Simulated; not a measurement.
Results of PBE-D3(BJ) (PAW) for chalcopyrite AgGaSe2.

Run with plane-wave cutoff 520 eV, 8×8×8 k mesh, Fermi–Dirac smearing 0.01 eV, no spin polarisation, scalar-relativistic PAW data made under PBE.

On both sides of the equilibrium volume: at 24.160 Å³/atom the pressure is 1.20 GPa and the direct gap at Γ 0.375 eV; at 25.146 Å³/atom they are -1.08 GPa and 0.272 eV. The fitted bulk modulus is 57.0 GPa.

Question: Work out the volume deformation potential of this gap and its pressure coefficient, in two ways.

Answer: a_V = dE_g/d ln V = (0.272 − 0.375)/ln(25.146/24.160) = -2.57 eV. Since dP = −B d ln V, dE_g/dP = −a_V/B = 45 meV/GPa. Straight from the pressures: (0.375 − 0.272)/(1.20 − (-1.08)) = 45 meV/GPa. At this level and over this range the gap at Γ widens under pressure.

Spin–orbit coupling is not included.
